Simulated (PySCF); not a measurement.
## One molecule, a ladder of functionals, a line

Molecule: `InChI=1S/C3H9FN2/c4-1-3(6)2-5/h3H,1-2,5-6H2/t3-/m0/s1`.

Molfile (atoms numbered from 1):
```
C3H9FN2
     RDKit          3D

 15 14  0  0  0  0  0  0  0  0999 V2000
    1.6784    1.0706   -0.3606 N   0  0  0  0  0  0  0  0  0  0  0  0
    0.8344   -0.0933   -0.5423 C   0  0  0  0  0  0  0  0  0  0  0  0
   -0.2868   -0.0943    0.5037 C   0  0  1  0  0  0  0  0  0  0  0  0
   -1.0471    1.1370    0.5373 N   0  0  0  0  0  0  0  0  0  0  0  0
   -1.2224   -1.2650    0.3114 C   0  0  0  0  0  0  0  0  0  0  0  0
   -1.8338   -1.1770   -0.9243 F   0  0  0  0  0  0  0  0  0  0  0  0
    2.2813    1.2198   -1.1649 H   0  0  0  0  0  0  0  0  0  0  0  0
    2.2893    0.9505    0.4453 H   0  0  0  0  0  0  0  0  0  0  0  0
    0.3632   -0.0368   -1.5372 H   0  0  0  0  0  0  0  0  0  0  0  0
    1.3744   -1.0641   -0.5035 H   0  0  0  0  0  0  0  0  0  0  0  0
    0.1825   -0.2414    1.4980 H   0  0  0  0  0  0  0  0  0  0  0  0
   -1.6214    1.1741   -0.3057 H   0  0  0  0  0  0  0  0  0  0  0  0
   -0.3788    1.9034    0.4439 H   0  0  0  0  0  0  0  0  0  0  0  0
   -0.6801   -2.2245    0.3598 H   0  0  0  0  0  0  0  0  0  0  0  0
   -2.0079   -1.2471    1.0837 H   0  0  0  0  0  0  0  0  0  0  0  0
  1  2  1  0
  2  3  1  0
  3  4  1  0
  3  5  1  0
  5  6  1  0
  1  7  1  0
  1  8  1  0
  2  9  1  0
  2 10  1  0
  3 11  1  1
  4 12  1  0
  4 13  1  0
  5 14  1  0
  5 15  1  0
M  END
```

GIAO shieldings (ppm, equivalent atoms averaged) in PySCF 2.14 on the PBE0-D3(BJ)/def2-SVP geometry, basis pcSseg-1, gas phase, non-relativistic:

| functional | exact exchange (%) | σ(N1) | σ(N4) | σ(C5) | σ(C3) |
| --- | --- | --- | --- | --- | --- |
| BLYP | 0 | 220.7 | 222.3 | 83.8 | 114.6 |
| BP86 | 0 | 226.5 | 227.0 | 89.6 | 120.9 |
| PBE | 0 | 226.3 | 227.5 | 89.9 | 121.2 |
| PBE0 | 25 | 233.4 | 233.6 | 97.6 | 128.7 |
| mPW1PW91 | 25 | 232.2 | 232.5 | 96.8 | 128.0 |
| BHandHLYP | 50 | 234.4 | 234.3 | 99.0 | 129.4 |
| HF | 100 | 243.2 | 243.1 | 112.3 | 141.9 |

Problem. Fit each shielding as a line in the percentage of exact exchange.

Solution. σ(N1) = 225.7 + 0.19 x (rms 2.4 ppm); σ(N4) = 226.6 + 0.17 x (rms 2.1 ppm); σ(C5) = 88.7 + 0.24 x (rms 2.5 ppm); σ(C3) = 120.0 + 0.22 x (rms 2.7 ppm). The functionals also differ in their semilocal parts, which the line can't hold; Hartree–Fock has no correlation at all.

Problem. What does the line predict for B3LYP (20 %), and what does the run give?

Solution. σ(N1): 229.5 predicted, 227.2 computed; σ(N4): 230.0 predicted, 227.8 computed; σ(C5): 93.5 predicted, 90.5 computed; σ(C3): 124.4 predicted, 121.2 computed ppm.

Wall times with 15 atoms in the input: HF/pcSseg-1 NMR shielding, 6 s; PBE0/pcSseg-1 NMR shielding, 11 s; B3LYP/pcSseg-1 NMR shielding, 11 s; BHandHLYP/pcSseg-1 NMR shielding, 17 s; BP86/pcSseg-1 NMR shielding, 20 s; BLYP/pcSseg-1 NMR shielding, 21 s; PBE/pcSseg-1 NMR shielding, 21 s. They ran on one thread (processor not recorded). This isn't a like-for-like benchmark.
